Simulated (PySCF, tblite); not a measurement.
Isomers of C7H6N2. Calculated harmonic vibrations of the isolated species, GFN2-xTB (tblite), most abundant isotopes, no scaling. This tight-binding method is rough: wavenumbers can miss measured ones by several per cent, in bad cases by 10 to 20. One conformer each.

Electronic energies: PBE0/pcSseg-1 single points on the GFN2-xTB geometries (PySCF, gas phase).

```csv
SMILES,"electronic energy, lowest = 0 (kJ/mol)"
N#Cc1ccc(N)cc1,0.6
c1ccn2cncc2c1,5.8
[H]/N=C1\Cc2cnccc21,142.4
c1ccc2[nH]ncc2c1,0.0
N#CC1(C#N)CC12CC2,272.3
```

Q: How do GFN2-xTB zero-point energies change the relative energies?

A: 
```json
{"SMILES": "c1ccc2[nH]ncc2c1", "ZPE (kJ/mol)": "300.8", "of it from modes above 1550 cm⁻¹": "132.8", "electronic (kJ/mol)": "0.0", "with ZPE, lowest = 0 (kJ/mol)": "6.4", "lowest mode (cm⁻¹)": "200", "rings": "2"}
{"SMILES": "N#Cc1ccc(N)cc1", "ZPE (kJ/mol)": "293.8", "of it from modes above 1550 cm⁻¹": "148.8", "electronic (kJ/mol)": "0.6", "with ZPE, lowest = 0 (kJ/mol)": "0.0", "lowest mode (cm⁻¹)": "95", "rings": "1"}
{"SMILES": "c1ccn2cncc2c1", "ZPE (kJ/mol)": "300.0", "of it from modes above 1550 cm⁻¹": "122.0", "electronic (kJ/mol)": "5.8", "with ZPE, lowest = 0 (kJ/mol)": "11.5", "lowest mode (cm⁻¹)": "184", "rings": "2"}
{"SMILES": "[H]/N=C1\\Cc2cnccc21", "ZPE (kJ/mol)": "295.6", "of it from modes above 1550 cm⁻¹": "140.9", "electronic (kJ/mol)": "142.4", "with ZPE, lowest = 0 (kJ/mol)": "143.6", "lowest mode (cm⁻¹)": "96", "rings": "2"}
{"SMILES": "N#CC1(C#N)CC12CC2", "ZPE (kJ/mol)": "290.2", "of it from modes above 1550 cm⁻¹": "149.0", "electronic (kJ/mol)": "272.3", "with ZPE, lowest = 0 (kJ/mol)": "268.1", "lowest mode (cm⁻¹)": "88", "rings": "2"}
```

The zero-point energies span 10.6 kJ/mol, from `N#CC1(C#N)CC12CC2` to `c1ccc2[nH]ncc2c1`. With it `N#Cc1ccc(N)cc1` becomes the lowest.

Q: And how do the electronic energies of GFN2-xTB itself compare?

A: `c1ccc2[nH]ncc2c1` 42.6; `N#Cc1ccc(N)cc1` 132.2; `c1ccn2cncc2c1` 0.0; `[H]/N=C1\Cc2cnccc21` 192.3; `N#CC1(C#N)CC12CC2` 353.3 kJ/mol, lowest = 0. Against the energies above, taken from the same isomer `c1ccc2[nH]ncc2c1`, the largest difference is 89.0 kJ/mol.

Q: What do entropy and thermal enthalpy add at 298.15 K and 1 bar (rigid rotor, harmonic oscillator, one conformer each)?

A: 
```csv
SMILES,point group,symmetry number,S (J/(mol K)),H − H(0) (kJ/mol),ZPE + H − H(0) − TS (kJ/mol)
c1ccc2[nH]ncc2c1,Cs,1,331.0,18.99,221.1
c1ccn2cncc2c1,Cs,1,330.3,18.82,220.4
[H]/N=C1\Cc2cnccc21,Cs,1,344.8,20.55,213.4
N#CC1(C#N)CC12CC2,Cs,1,377.8,24.80,202.4
```

Not tabulated: `N#Cc1ccc(N)cc1` (point group not settled).

Wall time of the runs with 15 atoms in the input, where recorded: PBE0/pcSseg-1 NMR shielding in PySCF (5 runs), 23 s to 1.8 min each. They ran on one thread of Arm Neoverse N1 or Intel Xeon at 2.5 GHz (where recorded). Each time covers all that its run computed. Some hosts were shared with other jobs, which can slow a run.
